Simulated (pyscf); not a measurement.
PySCF, gas phase, ωB97X-D3(BJ)/def2-SVP geometries.

Question: Estimate by transition-state theory (the high-pressure limit) the rate constant of `[F][C]([F])[O][Si]([F])([F])[F]` [doublet] → `[O]=[C][F]` [doublet] + `[F][Si]([F])([F])[F]` (doublet surface; C–F, O–Si broken, F–Si formed) at 900 K, with ωB97M-D3(BJ)/def2-TZVP energies (ideal gas, 1 atm, RRHO with modes under 100 cm⁻¹ raised to 100, one conformer, R ln 2 for rigid chiral ones; no tunnelling).

Answer: The electronic barrier is 29.7 kcal/mol and the thermal terms add +1.7, so ΔG‡ = 31.5 kcal/mol. With k_BT/h = 1.88e+13 s⁻¹ and RT = 1.788 kcal/mol, k = 4.3e+05 s⁻¹, a half-life of 1.6e-06 s through this channel alone. Wigner's tunnelling factor for 295i cm⁻¹ would be 1.01. A shift of 1 kcal/mol in the barrier changes k by a factor 1.7. One saddle was located; it need not be the lowest between these sides.
